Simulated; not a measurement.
Smallest direct gap on the k points sampled of trigonal Te at several levels of theory

No measured value is used here.

```tsv
level (code)	value (eV)	cell (Å³/atom)
LDA	0.13	33.89
PBE	0.19	33.89
rVV10	0.18	35.55
r²SCAN+SOC	0.15	33.89
HSE06	0.60	33.89
PBE0	?	37.35
G0W0@PBEsol	?	33.93
```

Q: Fill in the missing entries.

A: 
- PBE0, value (eV): 1.81
- G0W0@PBEsol, value (eV): 0.39

At these levels the smallest gap is indirect and lower: PBE0 1.69 eV. Computed values are for a static lattice. Spin–orbit coupling is included only where a level's name says +SOC; with heavier elements it mostly lowers gaps and can invert bands.  PBE0: the cell comes from a level without a dispersion term, which matters for the spacing of layers, chains or molecules. Its gap therefore differs from HSE06's through the structure as well as the functional. Values are at the measured cell (atoms relaxed with PBEsol, but for G0W0 left at their published positions); rVV10 at the level's own relaxed cell; PBE0 at the level's own equilibrium cell. Cutoffs and k meshes differ between the levels. The program's density-functional and Hartree–Fock values are scalar-relativistic unless marked +SOC, with PAW data made under PBE.
